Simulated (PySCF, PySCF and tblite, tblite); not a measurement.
# s-BuOH (C₄H₁₀O): conformers and averaged spectra, part 2 of 3

PySCF and tblite. Atoms count from 0.

## Step 8: DFT optimisation, conformer 5: PBE0-D3(BJ)/def2-SVP

Job settings and geometry (Å):

```
{"job": {"kind": "geom", "xc": "PBE0", "basis": "def2-SVP", "d3": "d3bj", "grid": 1, "maxiter": 40}, "charge": 0, "multiplicity": 1}
C      1.720333     0.660473     0.164895
C      0.578883     0.343002    -0.790993
C     -0.445861    -0.635005    -0.210900
C     -1.284357    -0.012309     0.904026
O     -1.263559    -1.047035    -1.292028
H      2.209773    -0.253914     0.493552
H      1.362853     1.193946     1.042121
H      2.458794     1.284164    -0.332713
H      0.061268     1.259388    -1.078716
H      0.975877    -0.110238    -1.700842
H      0.089942    -1.512781     0.192181
H     -2.004554    -0.734541     1.287164
H     -0.649679     0.304083     1.726119
H     -1.826651     0.849983     0.522126
H     -1.987476    -1.581227    -0.947905
```

Output:

```text
step   0  E = -233.22963647  max force = 0.012759
step   1  E = -233.23102611  max force = 0.001882
step   2  E = -233.23106020  max force = 0.000488
step   3  E = -233.23106694  max force = 0.000174
optimisation converged
```

It took 17 s on 1 thread of Arm Neoverse V2, shared host; peak memory 0.49 GiB.

The energy fell by 0.039 eV, and the atoms moved 0.05 Å (root mean square).

## Step 9: DFT optimisation, conformer 6: PBE0-D3(BJ)/def2-SVP

Job settings and geometry (Å):

```
{"job": {"kind": "geom", "xc": "PBE0", "basis": "def2-SVP", "d3": "d3bj", "grid": 1, "maxiter": 40}, "charge": 0, "multiplicity": 1}
C     -1.627969     0.385841    -0.596714
C     -0.748947    -0.556129     0.215679
C      0.747875    -0.396113    -0.081826
C      1.287641     0.964392     0.342547
O      1.503890    -1.369260     0.616672
H     -1.422315     0.277128    -1.659730
H     -1.455041     1.420791    -0.315379
H     -2.677483     0.158375    -0.425288
H     -0.911760    -0.391416     1.283009
H     -1.034682    -1.589293    -0.008253
H      0.908484    -0.523195    -1.167207
H      0.853766     1.755288    -0.260811
H      1.062265     1.139769     1.391016
H      2.366615     0.973930     0.216553
H      1.143247    -2.242119     0.427822
```

Output:

```text
step   0  E = -233.22980925  max force = 0.015187
step   1  E = -233.23102757  max force = 0.002569
step   2  E = -233.23111020  max force = 0.000717
step   3  E = -233.23115045  max force = 0.000394
step   4  E = -233.23117909  max force = 0.000692
step   5  E = -233.23119562  max force = 0.000489
step   6  E = -233.23119939  max force = 0.000148
optimisation converged
```

It took 29 s on 1 thread of Arm Neoverse V2, shared host; peak memory 0.49 GiB.

Relaxing gained 0.038 eV and moved the atoms by 0.03 Å on average (rms).

## Step 10: Shieldings, conformer 1: CAM-B3LYP/pcSseg-1

Job settings and geometry (Å):

```
{"job": {"xc": "CAM-B3LYP", "basis": "pcSseg-1", "kind": "nmr", "pop": true}, "charge": 0, "multiplicity": 1}
C      1.881877    -0.429410     0.169144
C      0.489524    -0.385384    -0.436407
C     -0.510434     0.396189     0.412248
C     -1.882716     0.478323    -0.236253
O     -0.594964    -0.126734     1.720367
H      2.557315    -1.078493    -0.407637
H      1.835897    -0.804367     1.201898
H      2.331448     0.575722     0.204720
H      0.519664     0.052749    -1.448532
H      0.099702    -1.413161    -0.567010
H     -0.121353     1.420947     0.547739
H     -1.842259     0.993872    -1.207784
H     -2.290807    -0.531867    -0.412714
H     -2.581600     1.019241     0.417973
H     -0.950366    -1.020584     1.650944
```

Output:

```text
coarse grid: 11632 points
cycle   1  E = -233.3917660819  dE =  4.494e-01  |g| = 6.502e-01  |ddm| = 3.090e+00
cycle   2  E = -233.3736151217  dE =  1.815e-02  |g| = 7.621e-01  |ddm| = 9.452e-01
cycle   3  E = -233.4715511153  dE = -9.794e-02  |g| = 6.037e-02  |ddm| = 5.375e-01
cycle   4  E = -233.4721726549  dE = -6.215e-04  |g| = 2.443e-02  |ddm| = 5.001e-02
cycle   5  E = -233.4723131566  dE = -1.405e-04  |g| = 4.059e-03  |ddm| = 2.109e-02
cycle   6  E = -233.4723169528  dE = -3.796e-06  |g| = 5.999e-04  |ddm| = 3.891e-03
final grid: 109760 points
cycle   7  E = -233.5244911035  dE = -2.794e-05  |g| = 4.032e-03  |ddm| = 1.383e-02
cycle   8  E = -233.5244917693  dE = -6.658e-07  |g| = 3.791e-03  |ddm| = 6.033e-03
cycle   9  E = -233.5244951760  dE = -3.407e-06  |g| = 3.569e-04  |ddm| = 2.737e-03
cycle  10  E = -233.5244951915  dE = -1.544e-08  |g| = 2.118e-04  |ddm| = 3.437e-04
cycle  11  E = -233.5244951991  dE = -7.642e-09  |g| = 1.642e-05  |ddm| = 1.508e-04
cycle  12  E = -233.5244951992  dE = -6.719e-11  |g| = 7.737e-06  |ddm| = 2.431e-05
converged SCF energy = -233.5244951992

GIAO shielding tensors (ppm)
atom      isotropic    diamagn.    paramagn.     s11        s22        s33       span
  0 C      170.142     244.641     -74.499    157.308    169.412    183.706     26.397
  1 C      145.285     248.431    -103.146    132.365    136.664    166.827     34.462
  2 C      111.658     243.436    -131.778     89.080    106.274    139.621     50.541
  3 C      154.871     246.460     -91.589    134.923    145.261    184.428     49.504
  4 O      270.630     390.539    -119.909    229.561    246.747    335.583    106.022
  5 H       30.373      28.288       2.086     25.858     27.817     37.445     11.587
  6 H       29.688      29.360       0.327     24.804     29.715     34.544      9.739
  7 H       30.499      29.340       1.158     26.359     28.138     36.998     10.638
  8 H       29.993      32.130      -2.137     25.126     30.046     34.808      9.681
  9 H       30.637      32.559      -1.922     26.693     30.776     34.442      7.749
 10 H       28.139      31.462      -3.323     25.984     26.630     31.805      5.821
 11 H       30.228      29.696       0.531     26.275     28.002     36.406     10.131
 12 H       30.619      30.320       0.299     27.691     29.154     35.011      7.320
 13 H       29.736      28.524       1.213     26.027     27.244     35.937      9.911
 14 H       32.482      33.669      -1.186     25.204     29.404     42.839     17.636
```

It took 13 s on 1 thread of Arm Neoverse V2, shared host; peak memory 0.71 GiB.

In short: HOMO -9.22 eV, LUMO 2.11 eV; dipole 1.62 D.

## Step 11: Shieldings, conformer 2: CAM-B3LYP/pcSseg-1

Job settings and geometry (Å):

```
{"job": {"xc": "CAM-B3LYP", "basis": "pcSseg-1", "kind": "nmr", "pop": false}, "charge": 0, "multiplicity": 1}
C      1.671117     1.441688     0.595490
C      0.837748     0.170404     0.606435
C     -0.673890     0.384737     0.642248
C     -1.215122     1.109294    -0.580374
O     -1.343236    -0.840429     0.839280
H      2.746265     1.212313     0.634138
H      1.438560     2.077351     1.465088
H      1.498022     2.043161    -0.309905
H      1.081172    -0.446794    -0.279279
H      1.094291    -0.443389     1.484978
H     -0.914131     0.982017     1.539593
H     -2.308206     1.202519    -0.508274
H     -0.787887     2.117068    -0.688595
H     -0.980198     0.545487    -1.499953
H     -1.157922    -1.397518     0.074753
```

Output:

```text
coarse grid: 11632 points
cycle   1  E = -233.3913241635  dE =  4.508e-01  |g| = 6.468e-01  |ddm| = 3.086e+00
cycle   2  E = -233.3759606990  dE =  1.536e-02  |g| = 7.499e-01  |ddm| = 9.757e-01
cycle   3  E = -233.4699497952  dE = -9.399e-02  |g| = 5.990e-02  |ddm| = 5.519e-01
cycle   4  E = -233.4705488118  dE = -5.990e-04  |g| = 2.580e-02  |ddm| = 5.163e-02
cycle   5  E = -233.4707057604  dE = -1.569e-04  |g| = 3.969e-03  |ddm| = 2.274e-02
cycle   6  E = -233.4707094512  dE = -3.691e-06  |g| = 5.263e-04  |ddm| = 3.750e-03
final grid: 109760 points
cycle   7  E = -233.5232093138  dE = -2.874e-05  |g| = 3.910e-03  |ddm| = 1.445e-02
cycle   8  E = -233.5232097389  dE = -4.251e-07  |g| = 3.784e-03  |ddm| = 5.668e-03
cycle   9  E = -233.5232130591  dE = -3.320e-06  |g| = 4.151e-04  |ddm| = 2.772e-03
cycle  10  E = -233.5232130819  dE = -2.271e-08  |g| = 2.109e-04  |ddm| = 3.868e-04
cycle  11  E = -233.5232130896  dE = -7.716e-09  |g| = 1.547e-05  |ddm| = 1.616e-04
cycle  12  E = -233.5232130896  dE = -7.083e-11  |g| = 4.289e-06  |ddm| = 2.574e-05
converged SCF energy = -233.5232130896

GIAO shielding tensors (ppm)
atom      isotropic    diamagn.    paramagn.     s11        s22        s33       span
  0 C      170.080     245.127     -75.046    161.121    166.012    183.108     21.987
  1 C      144.825     247.786    -102.962    127.684    138.904    167.885     40.201
  2 C      111.045     243.181    -132.135     84.928     99.536    148.672     63.743
  3 C      158.134     247.994     -89.860    142.725    149.147    182.530     39.806
  4 O      256.358     391.795    -135.437    237.061    253.892    278.121     41.061
  5 H       30.236      27.944       2.292     25.839     27.485     37.384     11.546
  6 H       30.544      28.774       1.769     26.546     28.371     36.715     10.169
  7 H       30.551      30.065       0.486     25.996     29.993     35.664      9.669
  8 H       30.630      32.678      -2.048     27.376     30.269     34.245      6.869
  9 H       29.532      31.187      -1.656     25.149     29.160     34.286      9.137
 10 H       28.088      30.827      -2.739     25.282     27.694     31.289      6.007
 11 H       29.808      29.022       0.786     26.198     27.297     35.928      9.730
 12 H       29.990      30.367      -0.378     25.269     29.390     35.309     10.040
 13 H       30.930      31.266      -0.337     28.146     29.010     35.633      7.487
 14 H       31.844      34.385      -2.541     24.557     29.521     41.455     16.899
```

Run time: 11 s. Hardware: 1 thread of Arm Neoverse V2, shared host; peak memory 0.7 GiB.

In short: HOMO -9.15 eV, LUMO 2.21 eV; dipole 1.68 D.

## Step 12: Shieldings, conformer 3: CAM-B3LYP/pcSseg-1

Job settings and geometry (Å):

```
{"job": {"xc": "CAM-B3LYP", "basis": "pcSseg-1", "kind": "nmr", "pop": false}, "charge": 0, "multiplicity": 1}
C      1.539983     0.608914    -0.669723
C      1.012086    -0.621036     0.053572
C     -0.508579    -0.657153     0.230297
C     -1.049464     0.460513     1.110176
O     -1.172461    -0.692751    -1.014026
H      2.628725     0.547281    -0.813559
H      1.336458     1.539941    -0.118003
H      1.091902     0.704016    -1.672331
H      1.297214    -1.523982    -0.510348
H      1.487409    -0.708078     1.045496
H     -0.758797    -1.619291     0.708220
H     -0.575466     0.459059     2.103663
H     -0.869725     1.449949     0.657507
H     -2.135127     0.345444     1.241043
H     -1.065923     0.170826    -1.427384
```

Output:

```text
coarse grid: 11632 points
cycle   1  E = -233.3891599927  dE =  4.498e-01  |g| = 6.506e-01  |ddm| = 3.085e+00
cycle   2  E = -233.3716268537  dE =  1.753e-02  |g| = 7.610e-01  |ddm| = 9.795e-01
cycle   3  E = -233.4689117361  dE = -9.728e-02  |g| = 5.993e-02  |ddm| = 5.569e-01
cycle   4  E = -233.4695203292  dE = -6.086e-04  |g| = 2.474e-02  |ddm| = 5.027e-02
cycle   5  E = -233.4696629796  dE = -1.427e-04  |g| = 4.662e-03  |ddm| = 2.202e-02
cycle   6  E = -233.4696679546  dE = -4.975e-06  |g| = 5.744e-04  |ddm| = 4.553e-03
final grid: 109760 points
cycle   7  E = -233.5225713516  dE = -2.854e-05  |g| = 3.997e-03  |ddm| = 1.523e-02
cycle   8  E = -233.5225718597  dE = -5.081e-07  |g| = 3.836e-03  |ddm| = 6.071e-03
cycle   9  E = -233.5225753214  dE = -3.462e-06  |g| = 3.643e-04  |ddm| = 2.813e-03
cycle  10  E = -233.5225753376  dE = -1.619e-08  |g| = 2.147e-04  |ddm| = 3.780e-04
cycle  11  E = -233.5225753454  dE = -7.879e-09  |g| = 1.818e-05  |ddm| = 1.631e-04
cycle  12  E = -233.5225753455  dE = -9.453e-11  |g| = 5.186e-06  |ddm| = 3.191e-05
converged SCF energy = -233.5225753455

GIAO shielding tensors (ppm)
atom      isotropic    diamagn.    paramagn.     s11        s22        s33       span
  0 C      177.416     246.727     -69.311    171.700    176.011    184.537     12.837
  1 C      150.319     247.147     -96.828    136.350    147.071    167.535     31.185
  2 C      114.764     242.156    -127.392     90.670    104.924    148.698     58.027
  3 C      159.893     247.809     -87.916    136.884    158.061    184.733     47.849
  4 O      278.100     391.531    -113.432    234.820    281.367    318.112     83.292
  5 H       30.391      28.272       2.119     25.894     27.621     37.659     11.765
  6 H       30.563      30.663      -0.100     25.700     29.757     36.234     10.533
  7 H       30.557      30.686      -0.129     25.897     29.707     36.067     10.171
  8 H       29.612      30.428      -0.816     24.983     28.412     35.441     10.458
  9 H       30.183      31.144      -0.961     26.266     28.546     35.738      9.471
 10 H       27.631      30.361      -2.730     25.132     25.906     31.856      6.725
 11 H       30.520      30.062       0.458     26.372     28.064     37.123     10.752
 12 H       30.342      31.321      -0.979     26.642     30.387     33.996      7.353
 13 H       29.905      29.113       0.792     26.236     27.500     35.979      9.742
 14 H       31.295      34.185      -2.890     23.219     29.907     40.760     17.541
```

Wall time 11 s (1 thread of Arm Neoverse V2, shared host); peak memory 0.71 GiB.

This run: HOMO -9.16 eV, LUMO 2.06 eV; dipole 1.69 D.

## Step 13: Shieldings, conformer 4: CAM-B3LYP/pcSseg-1

Job settings and geometry (Å):

```
{"job": {"xc": "CAM-B3LYP", "basis": "pcSseg-1", "kind": "nmr", "pop": false}, "charge": 0, "multiplicity": 1}
C      1.976371    -0.177159     0.146159
C      0.730908     0.667769    -0.059017
C     -0.549829    -0.035099     0.361950
C     -1.775452     0.849383     0.199651
O     -0.658872    -1.203197    -0.423157
H      1.890974    -1.122904    -0.407508
H      2.120025    -0.423982     1.210741
H      2.879955     0.346771    -0.199972
H      0.809137     1.614612     0.501125
H      0.629784     0.939083    -1.124502
H     -0.449277    -0.307855     1.435361
H     -1.699569     1.759780     0.813701
H     -1.891985     1.145157    -0.854624
H     -2.690750     0.316805     0.506118
H     -1.436565    -1.688745    -0.131846
```

Output:

```text
coarse grid: 11632 points
cycle   1  E = -233.3903489831  dE =  4.574e-01  |g| = 6.545e-01  |ddm| = 3.093e+00
cycle   2  E = -233.3694359207  dE =  2.091e-02  |g| = 7.741e-01  |ddm| = 1.010e+00
cycle   3  E = -233.4713044382  dE = -1.019e-01  |g| = 5.695e-02  |ddm| = 5.794e-01
cycle   4  E = -233.4718414005  dE = -5.370e-04  |g| = 2.443e-02  |ddm| = 4.784e-02
cycle   5  E = -233.4719802674  dE = -1.389e-04  |g| = 3.759e-03  |ddm| = 2.065e-02
cycle   6  E = -233.4719835742  dE = -3.307e-06  |g| = 5.387e-04  |ddm| = 3.423e-03
final grid: 109760 points
cycle   7  E = -233.5244126070  dE = -2.736e-05  |g| = 3.914e-03  |ddm| = 1.305e-02
cycle   8  E = -233.5244131124  dE = -5.054e-07  |g| = 3.751e-03  |ddm| = 5.699e-03
cycle   9  E = -233.5244163550  dE = -3.243e-06  |g| = 3.447e-04  |ddm| = 2.664e-03
cycle  10  E = -233.5244163694  dE = -1.439e-08  |g| = 2.083e-04  |ddm| = 3.411e-04
cycle  11  E = -233.5244163771  dE = -7.707e-09  |g| = 1.743e-05  |ddm| = 1.635e-04
cycle  12  E = -233.5244163772  dE = -8.237e-11  |g| = 8.290e-06  |ddm| = 2.709e-05
converged SCF energy = -233.5244163772

GIAO shielding tensors (ppm)
atom      isotropic    diamagn.    paramagn.     s11        s22        s33       span
  0 C      169.481     244.311     -74.830    155.982    168.854    183.608     27.625
  1 C      148.024     246.946     -98.922    136.044    140.185    167.843     31.799
  2 C      111.523     242.405    -130.881     93.454    103.397    137.719     44.265
  3 C      154.114     246.386     -92.272    133.196    145.526    183.621     50.425
  4 O      270.421     389.912    -119.491    243.427    260.716    307.121     63.694
  5 H       29.636      29.262       0.373     24.673     29.448     34.786     10.112
  6 H       30.593      29.176       1.416     26.549     28.372     36.857     10.308
  7 H       30.350      27.839       2.511     25.848     27.757     37.446     11.598
  8 H       30.215      31.242      -1.027     25.104     30.439     35.102      9.997
  9 H       30.077      31.305      -1.227     26.008     30.082     34.141      8.133
 10 H       27.913      31.798      -3.885     25.602     26.422     31.715      6.112
 11 H       30.292      29.427       0.866     26.195     28.355     36.327     10.133
 12 H       30.121      29.663       0.458     26.939     28.643     34.781      7.843
 13 H       30.223      29.339       0.884     26.614     27.911     36.145      9.530
 14 H       31.203      32.804      -1.601     22.541     27.806     43.262     20.722
```

Wall time 11 s (1 thread of Arm Neoverse V2, shared host); peak memory 0.7 GiB.

Key values: HOMO -9.20 eV, LUMO 2.08 eV; dipole 1.60 D.

## Step 14: Shieldings, conformer 5: CAM-B3LYP/pcSseg-1

Job settings and geometry (Å):

```
{"job": {"xc": "CAM-B3LYP", "basis": "pcSseg-1", "kind": "nmr", "pop": false}, "charge": 0, "multiplicity": 1}
C      1.908172     0.686239     0.287462
C      0.754260     0.352409    -0.642102
C     -0.302169    -0.564426    -0.043472
C     -1.063669     0.064338     1.112708
O     -1.175321    -0.901252    -1.098743
H      2.417584    -0.225082     0.640448
H      1.577778     1.245730     1.176318
H      2.659440     1.305262    -0.224674
H      0.252071     1.272462    -0.987392
H      1.130434    -0.146654    -1.549604
H      0.213359    -1.475992     0.330684
H     -1.812825    -0.636460     1.516639
H     -0.396460     0.340261     1.942622
H     -1.591445     0.968319     0.770187
H     -1.880744    -1.448531    -0.739909
```

Output:

```text
coarse grid: 11632 points
cycle   1  E = -233.3898932606  dE =  4.585e-01  |g| = 6.504e-01  |ddm| = 3.084e+00
cycle   2  E = -233.3723213270  dE =  1.757e-02  |g| = 7.601e-01  |ddm| = 1.060e+00
cycle   3  E = -233.4695738497  dE = -9.725e-02  |g| = 5.732e-02  |ddm| = 6.035e-01
cycle   4  E = -233.4701096661  dE = -5.358e-04  |g| = 2.548e-02  |ddm| = 4.997e-02
cycle   5  E = -233.4702611990  dE = -1.515e-04  |g| = 3.929e-03  |ddm| = 2.238e-02
cycle   6  E = -233.4702648162  dE = -3.617e-06  |g| = 4.485e-04  |ddm| = 3.402e-03
final grid: 109760 points
cycle   7  E = -233.5230293411  dE = -2.653e-05  |g| = 3.919e-03  |ddm| = 1.262e-02
cycle   8  E = -233.5230298321  dE = -4.910e-07  |g| = 3.747e-03  |ddm| = 5.818e-03
cycle   9  E = -233.5230331485  dE = -3.316e-06  |g| = 3.466e-04  |ddm| = 2.721e-03
cycle  10  E = -233.5230331628  dE = -1.435e-08  |g| = 2.072e-04  |ddm| = 3.729e-04
cycle  11  E = -233.5230331700  dE = -7.216e-09  |g| = 1.647e-05  |ddm| = 1.490e-04
cycle  12  E = -233.5230331701  dE = -6.946e-11  |g| = 5.258e-06  |ddm| = 2.345e-05
converged SCF energy = -233.5230331701

GIAO shielding tensors (ppm)
atom      isotropic    diamagn.    paramagn.     s11        s22        s33       span
  0 C      170.361     245.542     -75.181    162.061    165.784    183.239     21.178
  1 C      149.180     245.932     -96.752    134.717    144.671    168.150     33.433
  2 C      110.678     242.352    -131.674     90.673     94.119    147.243     56.570
  3 C      157.443     248.100     -90.657    143.378    146.168    182.782     39.405
  4 O      262.150     388.615    -126.466    210.131    265.947    310.371    100.240
  5 H       30.615      29.374       1.241     26.659     28.377     36.808     10.149
  6 H       30.571      30.046       0.526     25.923     30.022     35.769      9.846
  7 H       30.208      27.758       2.449     25.779     27.484     37.359     11.580
  8 H       30.225      31.120      -0.894     26.725     29.524     34.426      7.701
  9 H       29.581      30.474      -0.893     24.811     29.323     34.610      9.799
 10 H       27.903      31.570      -3.667     24.745     27.674     31.290      6.545
 11 H       30.329      30.138       0.191     26.820     27.971     36.195      9.375
 12 H       29.996      30.787      -0.791     25.123     29.709     35.157     10.034
 13 H       30.429      30.432      -0.003     27.324     28.508     35.455      8.132
 14 H       31.214      32.196      -0.982     22.381     28.120     43.141     20.760
```

It took 11 s on 1 thread of Arm Neoverse V2, shared host; peak memory 0.7 GiB.

This run: HOMO -9.17 eV, LUMO 2.16 eV; dipole 1.58 D.

[end of part 2 of 3]
